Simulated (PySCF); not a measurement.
# SiHF (SMILES F[SiH]): CCSDTQ/STO-6G

Aim: the energy change on altering one bond length of SiHF at CCSDTQ/STO-6G, from 2 runs. Input form: a Python script.

The results are computed with PySCF 2.14.0.

9 further runs of the same task are left out: 9 set aside as unsound or not needed.

### Step 1. Starting point

SiHF: 3 atoms, total charge 0, spin state singlet. SMILES: `F[SiH]`. The shape is that of a PBE0-D4/def2-TZVP optimisation.

Bond lengths: F1–Si2 1.612 Å, Si2–H3 1.541 Å. Angles: F1–Si2–H3 96.3°.

### Step 2. A single-point energy at CCSDTQ/STO-6G

run.py

```python
from pyscf import gto, scf, cc

mol = gto.M(
    atom='''
F     -2.060179     0.046109    -1.138182
Si     0.353001     1.189394     0.328434
H      1.686392    -1.357957     0.784803
''',
    max_memory=1860,
    charge=0,
    verbose=4,
    spin=0,
    unit='bohr',
    basis='sto-6g',
)

calc0 = scf.RHF(mol)
calc0.conv_tol = 1e-10
calc0.kernel()
if not calc0.converged:
    calc0 = calc0.newton().run(calc0.mo_coeff, calc0.mo_occ)

mycc = cc.CCSDTQ(calc0, frozen=6)
mycc.kernel()
etot = mycc.e_tot
print('E(%s) = %.9f' % ('CCSDTQ', etot))
```

Launch:

```sh
OMP_NUM_THREADS=1 python run.py
```

The log of the run:

```text
PySCF version 2.14.0

[INPUT] num. atoms = 3
[INPUT] num. electrons = 24
[INPUT] charge = 0
[INPUT] spin (= nelec alpha-beta = 2S) = 0
[INPUT] symmetry False subgroup None
[INPUT] Mole.unit = bohr
[INPUT] Symbol           X                Y                Z      unit          X                Y                Z       unit  Magmom
[INPUT]  1 F     -1.090199777216   0.024399832018  -0.602299976279 AA   -2.060179000000   0.046109000000  -1.138182000000 Bohr   0.0
[INPUT]  2 Si     0.186800084632   0.629400199605   0.173799788091 AA    0.353001000000   1.189394000000   0.328434000000 Bohr   0.0
[INPUT]  3 H      0.892400215078  -0.718599897809   0.415299862662 AA    1.686392000000  -1.357957000000   0.784803000000 Bohr   0.0

nuclear repulsion = 48.1945772007269
number of shells = 9
number of NR pGTOs = 90
number of NR cGTOs = 15
basis = sto-6g
ecp = {}

[... 37 lines left out ...]
converged SCF energy = -387.38034488892
[... 16 lines left out ...]
WARN: A large `blksize` is being used, which may cause large memory consumption
[... 12 lines left out ...]
Init t2, MP2 energy = -387.432472269430  E_corr(MP2) -0.052127380510
[... 19 lines left out ...]
RCCSDTQ converged
[... 3 lines left out ...]
E(CCSDTQ) = -387.454550962
```

Run time: 4.5 s. Hardware: 1 thread of Arm Neoverse N1, shared host; peak memory 0.11 GiB.

### Step 3. The distorted shape

mol.xyz

```xyz
3
FHSi
F     -1.442988     0.698377    -0.723046
Si    -0.165988     1.303377     0.053054
H      0.892400    -0.718600     0.415300
```

input.py

```python
from pyscf import gto, cc

mol = gto.M(
    atom='mol.xyz',
    charge=0,
    spin=0,
    max_memory=1860,
    verbose=3,
    basis='sto-6g',
)

mf = mol.RHF()
mf.conv_tol = 1e-10
mf.kernel()
if not mf.converged:
    mf = mf.newton().run(mf.mo_coeff, mf.mo_occ)

mycc = cc.CCSDTQ(mf, frozen=6)
mycc.kernel()
energy = mycc.e_tot
print(f'total energy: {energy:.8f} hartree')
```

Launch:

```sh
OMP_NUM_THREADS=1 python input.py
```

The log of the run:

```text
converged SCF energy = -387.243494032196
_make_eris_incore_RCCSDTQ

WARN: A large `blksize` is being used, which may cause large memory consumption
      for storing contraction intermediates. If memory is sufficient, consider using
      `pyscf.cc.rccsdtq_highm.RCCSDTQ` instead.

RCCSDTQ converged
E(RCCSDTQ) = -387.3628139970845   E_corr = -0.1193199648882252
E_corr(same-spin) = -0.0120100272273707
E_corr(oppo-spin) = -0.107309937660855
total energy: -387.36281400 hartree
```

Wall time 4.8 s (1 thread of Arm Neoverse N1, shared host); peak memory 0.12 GiB.

### Step 4. Outcome

Level: CCSDTQ/STO-6G, 6 core orbitals frozen.

| quantity | value |
| --- | --- |
| first shape: total energy | -387.45455 Eh |
| first shape: dipole moment (Hartree–Fock density) | 0.81 D |
| first shape: HOMO energy (Hartree–Fock orbitals) | -6.35 eV |
| first shape: LUMO energy (Hartree–Fock orbitals) | 6.29 eV |
| first shape: HOMO–LUMO gap (Hartree–Fock orbitals) | 12.64 eV |
| first shape: correlation energy (6 core orbitals frozen) | -74.2 mEh |
| first shape: T1 diagnostic | 0.023 |
| distorted shape: total energy | -387.36281 Eh |
| distorted shape: dipole moment (Hartree–Fock density) | 2.60 D |
| distorted shape: HOMO energy (Hartree–Fock orbitals) | -4.83 eV |
| distorted shape: LUMO energy (Hartree–Fock orbitals) | 5.52 eV |
| distorted shape: HOMO–LUMO gap (Hartree–Fock orbitals) | 10.35 eV |
| distorted shape: correlation energy (6 core orbitals frozen) | -119.3 mEh |
| distorted shape: T1 diagnostic | 0.031 |
| energy change with the Si2–H3 bond stretched from 1.541 to 2.311 Å | 2.496 eV |

In words: With the Si2–H3 bond stretched from 1.541 to 2.311 Å the energy rises by 2.50 eV (58 kcal/mol). The first shape isn't relaxed at this level, so the change isn't measured from a minimum. The minimal basis adds a large error of its own. Mulliken charges (first shape) of the mean-field density run from -0.35 on F1 to +0.61 on Si2; they depend strongly on the basis. Mulliken charges (distorted shape) of the mean-field density run from -0.33 on F1 to +0.66 on Si2.
